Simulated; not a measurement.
Species: C$_{4}$H$_{6}$, SMILES `CC=C=C` (charge 0, multiplicity 1), formula C₄H₆.

Problem. How many basis functions does frozen-core CCSD(T)/cc-pVTZ // B3LYP-D3(BJ)/def2-TZVP use, how many core orbitals are frozen, and how many electrons are correlated?

Solution. 204 basis functions and 4 frozen orbitals, which leaves 22 correlated electrons. Core time is of the order of minutes.
